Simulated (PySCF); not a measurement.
Species: C₄H₅N.
SMILES with atom numbers: `[N:1]#[C:2][CH:3]1[CH2:4][CH2:5]1` (hydrogens: H6 on C3; H7, H8 on C4; H9, H10 on C5)

The geometry is computed with GFN2-xTB (gas phase).

Q: What internal coordinates does the optimisation give?

A: 
```csv
bond,length (Å)
N1≡C2,1.145
C2–C3,1.420
"C3–C4, C3–C5",1.510
C4–C5,1.490
C3–H6,1.084
"C4–H7, C5–H9",1.080
"C4–H8, C5–H10",1.079
```

Bonds in one row agree within 0.01 Å and their mean is given. A selection of angles:
```csv
angle,degrees
N1–C2–C3,179.6
C2–C3–C4,118.6
C2–C3–H6,113.6
C4–C3–C5,59.1
C4–C3–H6,118.3
C3–C4–C5,60.4
C3–C4–H7,117.6
C3–C4–H8,117.3
C5–C4–H7,118.4
C5–C4–H8,118.9
H7–C4–H8,114.0
```

Dihedral angles: C2–C3–C4–C5 108° (anticlinal); C2–C3–C5–C4 -108° (anticlinal).

The 4 C–C bonds span 1.420 Å (C2–C3, drawn single) to 1.510 Å (C3–C5, drawn single), a spread of 0.090 Å. The 3-membered ring C3–C4–C5 has internal angles of 59.1° to 60.4°.

Point group: Cs (every atom within 0.08 Å of its image). Not checked by GFN2-xTB frequencies.

Time and hardware: the PBE0/pcSseg-1 NMR shielding run behind this (10 atoms in its input) needed 6.9 s of wall time on one thread (processor not recorded).
